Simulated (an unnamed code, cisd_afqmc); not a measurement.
Species: CH₃O, charge 0, doublet. CH3O (SMILES [O]C, doublet).
B3LYP-D3(BJ)/def2-TZVP minimum from the unnamed code:
```
C
O 1 1.3624
H 1 1.0992 2 113.34
H 1 1.0992 3 111.54 2 129.37
H 1 1.1083 3 106.28 4 115.42
```
Charge 0, spin multiplicity 2.

Atomisation energy term by term, kcal/mol (programs: unnamed code, cisd_afqmc). UHF or UKS for unpaired electrons; spin-orbit terms are left out. Cores are frozen in correlated methods. Rows without X2C or -DK are non-relativistic. AFQMC is phaseless with a CISD trial state; ± is one standard error, without the phaseless bias. Outlying blocks are dropped, and bars are widened where a walk drifts. Over all cases where full CI ran beside it in this data, AFQMC minus full CI had a median of +0.1 mEh and passed +0.4 mEh in a tenth of the cases. CBS(X,Y): correlation extrapolated as X^-3, Hartree-Fock from the larger set. A bracket is a step between two methods taken in the basis named. 'core' is core correlation in cc-pwCVTZ, 'X2C' scalar relativity in cc-pVTZ-DK, both at CCSD(T). Where a partner has so few electrons that a lower coupled-cluster level is exact, that level stands in.

```json
[
 {"term": "Hartree-Fock", "basis": "aug-cc-pVQZ", "kcal/mol": "291.35"},
 {"term": "CCSD correlation", "basis": "CBS(aug-cc-pVTZ,aug-cc-pVQZ)", "kcal/mol": "102.56"},
 {"term": "(T)", "basis": "CBS(aug-cc-pVTZ,aug-cc-pVQZ)", "kcal/mol": "5.59"},
 {"term": "CCSDT(Q) - CCSD(T)", "basis": "aug-cc-pVDZ", "kcal/mol": "0.36"},
 {"term": "core correlation", "basis": "cc-pwCVTZ", "kcal/mol": "1.29"},
 {"term": "scalar relativity", "basis": "X2C, cc-pVTZ-DK", "kcal/mol": "-0.33"},
 {"term": "minus zero-point energy", "basis": "B3LYP-D3(BJ)/def2-TZVP, harmonic", "kcal/mol": "-22.65"},
 {"term": "sum: D0", "basis": "", "kcal/mol": "378.2"}
]
```

The step beyond CCSD(T) by other levels: AFQMC/CISD in aug-cc-pVDZ 0.49 ± 0.26 kcal/mol.
